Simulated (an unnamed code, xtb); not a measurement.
Molecule: BH, charge 0, multiplicity 1. SMILES: [BH]
Structure (B3LYP-D3(BJ)/def2-TZVP (unnamed code) minimum search):
```xyz
2

B      0.0000     0.0000    -0.2055
H      0.0000     0.0000     1.0276
```
Charge 0, spin multiplicity 1.

Harmonic wavenumbers from GFN2-xTB (xtb, at its own minimum), cm⁻¹: 2717.

Problem. Give the harmonic wavenumbers at B3LYP-D3(BJ)/def2-TZVP (unnamed code, finite differences of forces, unscaled).

Solution. 2353 cm⁻¹. Zero-point energy 3.4 kcal/mol.

Problem. From these and the geometry, give the ideal-gas thermochemistry at 298.15 K and 1 atm (rigid rotor, harmonic oscillator).

Solution. Point group C∞v, rotational symmetry number 1. Rotational constants 360.5, 360.5 GHz. S(trans) 33.35, S(rot) 7.64, S(vib) 0.00, S(elec, spin only) 0.00, S 41.0 cal/(mol K). H(298) - H(0) 2.07 kcal/mol; G - E(el) -6.8 kcal/mol.
